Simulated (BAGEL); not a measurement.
**C3H2N2 (SMILES N#CC1=NC1) at HF/6-31G(d) (density fitting with qzvpp-jkfit, spherical functions)**

What is the vertical singlet–triplet gap of C3H2N2 at HF/6-31G* (density fitting with qzvpp-jkfit, spherical functions)? 

The calculation is run with BAGEL 1.2.2.

### 1 The structure to begin with

C3H2N2 has 7 atoms, charge 0, and is taken as a singlet. As SMILES, `N#CC1=NC1`. The coordinates come from a GFN2-xTB relaxation.

Bond lengths: N1–C2 1.149 Å, C2–C3 1.378 Å, C3–N4 1.262 Å, C3–C5 1.466 Å, N4–C5 1.481 Å, C5–H6 1.082 Å, C5–H7 1.082 Å. Some angles: N1–C2–C3 178.7°, C2–C3–N4 148.2°, C2–C3–C5 146.5°, N4–C3–C5 65.2°, C3–N4–C5 64.1°, C3–C5–N4 50.7°, C3–C5–H6 119.5°, C3–C5–H7 119.4°, N4–C5–H6 117.5°, N4–C5–H7 117.5°.

### 2 A single-point energy at HF/6-31G(d) (density fitting with qzvpp-jkfit, spherical functions)

Contents of calc.json:

```json
{ "bagel" : [

{
  "title" : "molecule",
  "basis" : "6-31gs.json",
  "df_basis" : "qzvpp-jkfit",
  "angstrom" : true,
  "geometry" : [
    { "atom" : "N", "xyz" : [       0.119930,      -2.270070,       1.571070 ] },
    { "atom" : "C", "xyz" : [       0.037570,      -1.437680,       0.784010 ] },
    { "atom" : "C", "xyz" : [      -0.056340,      -0.418140,      -0.137920 ] },
    { "atom" : "N", "xyz" : [      -0.251230,      -0.068610,      -1.334340 ] },
    { "atom" : "C", "xyz" : [       0.007880,       1.027580,      -0.373500 ] },
    { "atom" : "H", "xyz" : [       0.971630,       1.516600,      -0.420650 ] },
    { "atom" : "H", "xyz" : [      -0.829440,       1.650320,      -0.088680 ] }
  ]
},

{
  "title" : "hf"
},

{
  "title" : "print",
  "file" : "orbitals.molden",
  "orbitals" : true
}

]}
```

The basis set 6-31G* is read from a file made from the Basis Set Exchange's data (not shown).

The run is started by

```console
BAGEL_NUM_THREADS=1 BAGEL calc.json > calc.out
```

What it wrote:

```text
* using 1 threads per process

  ===============================================================
  ===============================================================

  *** Geometry ***

  { "atom" : "N", "xyz" : [      0.226635,     -4.289811,      2.968892 ] },
  { "atom" : "C", "xyz" : [      0.070997,     -2.716821,      1.481564 ] },
  { "atom" : "C", "xyz" : [     -0.106467,     -0.790170,     -0.260631 ] },
  { "atom" : "N", "xyz" : [     -0.474756,     -0.129654,     -2.521537 ] },
  { "atom" : "C", "xyz" : [      0.014891,      1.941845,     -0.705813 ] },
  { "atom" : "H", "xyz" : [      1.836115,      2.865959,     -0.794913 ] },
  { "atom" : "H", "xyz" : [     -1.567414,      3.118653,     -0.167581 ] },

  Number of auxiliary basis functions:      415

  Since a DF basis is specified, we compute 2- and 3-index integrals:
    o Being stored without compression. Storage requirement is 0.018 GB

  Number of basis functions:       74
  Number of electrons      :       34

    * METHOD: MOLECULE                             0.14

  *** RHF ***

  === Nuclear Repulsion ===
   132.2361054969

      * DIIS with orbital gradients will be used.

  === RHF iteration (6-31gs.json) ===
      0       -223.32127296          0.02517737           0.03
      1       -223.38727864          0.02429448           0.03
      2       -223.55397426          0.00238314           0.03
      3       -223.55731651          0.00085320           0.03
      4       -223.55768724          0.00034814           0.03
      5       -223.55777331          0.00017116           0.03
      6       -223.55780394          0.00008853           0.03
      7       -223.55781375          0.00003485           0.03
      8       -223.55781535          0.00001932           0.03
      9       -223.55781557          0.00001074           0.03
     10       -223.55781571          0.00000506           0.03
     11       -223.55781574          0.00000252           0.03
     12       -223.55781575          0.00000164           0.03
     13       -223.55781575          0.00000077           0.03
     14       -223.55781575          0.00000029           0.03
     15       -223.55781575          0.00000017           0.03
     16       -223.55781575          0.00000007           0.03
     17       -223.55781575          0.00000003           0.03
     18       -223.55781575          0.00000002           0.03
     19       -223.55781575          0.00000001           0.03
     20       -223.55781575          0.00000001           0.03
    * SCF iteration converged.

    * Permanent dipole moment:
           (   -0.082771,    -1.054128,    -0.019586) a.u.

    * METHOD: HF                                   0.71

    * METHOD: PRINT                                0.01

  ===============================================================
```

Run time: 1 s. Hardware: 1 thread of Arm Neoverse V2, shared host; peak memory 0.09 GiB.

### 3 The triplet, same level

Contents of input.json:

```json
{ "bagel" : [

{
  "title" : "molecule",
  "basis" : "6-31gs.json",
  "df_basis" : "qzvpp-jkfit",
  "angstrom" : "true",
  "geometry" : [
    { "atom" : "N", "xyz" : [       0.119930,      -2.270070,       1.571070 ] },
    { "atom" : "C", "xyz" : [       0.037570,      -1.437680,       0.784010 ] },
    { "atom" : "C", "xyz" : [      -0.056340,      -0.418140,      -0.137920 ] },
    { "atom" : "N", "xyz" : [      -0.251230,      -0.068610,      -1.334340 ] },
    { "atom" : "C", "xyz" : [       0.007880,       1.027580,      -0.373500 ] },
    { "atom" : "H", "xyz" : [       0.971630,       1.516600,      -0.420650 ] },
    { "atom" : "H", "xyz" : [      -0.829440,       1.650320,      -0.088680 ] }
  ]
},

{
  "title" : "uhf",
  "nopen" : 2
},

{
  "title" : "print",
  "file" : "orbitals.molden",
  "orbitals" : "true"
}

]}
```

The basis set 6-31G* is read from a file made from the Basis Set Exchange's data (not shown).

The run is started by

```console
BAGEL_NUM_THREADS=1 BAGEL input.json > input.out
```

What it wrote:

```text
* using 1 threads per process

  ===============================================================
  ===============================================================

  *** Geometry ***

  { "atom" : "N", "xyz" : [      0.226635,     -4.289811,      2.968892 ] },
  { "atom" : "C", "xyz" : [      0.070997,     -2.716821,      1.481564 ] },
  { "atom" : "C", "xyz" : [     -0.106467,     -0.790170,     -0.260631 ] },
  { "atom" : "N", "xyz" : [     -0.474756,     -0.129654,     -2.521537 ] },
  { "atom" : "C", "xyz" : [      0.014891,      1.941845,     -0.705813 ] },
  { "atom" : "H", "xyz" : [      1.836115,      2.865959,     -0.794913 ] },
  { "atom" : "H", "xyz" : [     -1.567414,      3.118653,     -0.167581 ] },

  Number of auxiliary basis functions:      415

  Since a DF basis is specified, we compute 2- and 3-index integrals:
    o Being stored without compression. Storage requirement is 0.018 GB

  Number of basis functions:       74
  Number of electrons      :       34

    * METHOD: MOLECULE                             0.13

  *** Open-shell HF ***

  === Nuclear Repulsion ===
   132.2361054969

      * DIIS with orbital gradients will be used.

  === UHF iteration (6-31gs.json) ===
      0       -223.17200204          0.04635195           0.06
      1       -223.27327753          0.04356158           0.06
      2       -223.30640368          0.03900609           0.06
      3       -223.43720554          0.00261832           0.06
      4       -223.44142964          0.00163825           0.06
      5       -223.44308497          0.00102180           0.06
      6       -223.44469233          0.00068640           0.06
      7       -223.44549133          0.00044343           0.06
      8       -223.44597322          0.00026936           0.06
      9       -223.44621867          0.00016390           0.06
     10       -223.44638174          0.00010194           0.06
     11       -223.44644881          0.00006794           0.06
     12       -223.44649568          0.00004263           0.06
     13       -223.44652875          0.00002755           0.06
     14       -223.44654229          0.00001881           0.06
     15       -223.44655159          0.00001200           0.06
     16       -223.44655486          0.00000785           0.06
     17       -223.44655627          0.00000585           0.06
     18       -223.44655684          0.00000468           0.06
     19       -223.44655708          0.00000424           0.06
     20       -223.44655715          0.00000415           0.06
     21       -223.44655719          0.00000416           0.06
     22       -223.44655720          0.00000417           0.06
     23       -223.44655718          0.00000416           0.06
     24       -223.44655717          0.00000417           0.06
     25       -223.44655717          0.00000414           0.06
     26       -223.44655718          0.00000414           0.06
     27       -223.44655719          0.00000414           0.06
     28       -223.44655721          0.00000414           0.06
     29       -223.44655722          0.00000412           0.06
     30       -223.44655724          0.00000413           0.06
     31       -223.44655725          0.00000414           0.06
     32       -223.44655724          0.00000415           0.06
     33       -223.44655724          0.00000411           0.06
     34       -223.44655723          0.00000407           0.06
     35       -223.44655722          0.00000401           0.06
     36       -223.44655712          0.00000347           0.06
     37       -223.44655701          0.00000202           0.06
     38       -223.44655700          0.00000133           0.06
     39       -223.44655699          0.00000088           0.06
     40       -223.44655699          0.00000060           0.06
     41       -223.44655700          0.00000044           0.06
     42       -223.44655700          0.00000034           0.06
     43       -223.44655700          0.00000027           0.06
     44       -223.44655700          0.00000023           0.06
     45       -223.44655700          0.00000019           0.06
     46       -223.44655700          0.00000017           0.06
     47       -223.44655700          0.00000015           0.06
     48       -223.44655700          0.00000014           0.06
     49       -223.44655700          0.00000014           0.06
     50       -223.44655700          0.00000013           0.06
     51       -223.44655700          0.00000013           0.06
     52       -223.44655700          0.00000013           0.06
     53       -223.44655700          0.00000013           0.06
     54       -223.44655700          0.00000013           0.06
     55       -223.44655700          0.00000013           0.06
     56       -223.44655700          0.00000012           0.06
     57       -223.44655700          0.00000011           0.06
     58       -223.44655700          0.00000009           0.06
     59       -223.44655700          0.00000005           0.06
     60       -223.44655700          0.00000003           0.06
     61       -223.44655700          0.00000002           0.06
     62       -223.44655700          0.00000001           0.06
     63       -223.44655700          0.00000001           0.06
    * SCF iteration converged.

    * S^2 (UHF) is 2.1731

    * Permanent dipole moment:
           (   -0.027057,    -1.709485,     0.545285) a.u.

    * METHOD: UHF                                  3.68

    * METHOD: PRINT                                0.01

  ===============================================================
```

Wall time 4.2 s (1 thread of Arm Neoverse V2, shared host); peak memory 0.09 GiB.

### 4 Summary of results

At HF/6-31G* (density fitting with qzvpp-jkfit, spherical functions):

| quantity | value |
| --- | --- |
| singlet: total energy | -223.55782 Eh |
| singlet: dipole moment | 2.69 D |
| singlet: HOMO energy | -11.79 eV |
| singlet: LUMO energy | 1.59 eV |
| singlet: HOMO–LUMO gap | 13.37 eV |
| triplet: total energy | -223.44656 Eh |
| triplet: dipole moment | 4.56 D |
| triplet: ⟨S²⟩ | 2.173 |
| vertical energy of the triplet above the singlet | 3.028 eV |

**Reading.** At this shape the triplet lies 3.03 eV (70 kcal/mol) above the singlet. ⟨S²⟩ (triplet) is 2.17 where a pure triplet has 2.00: the reference is spin-contaminated.
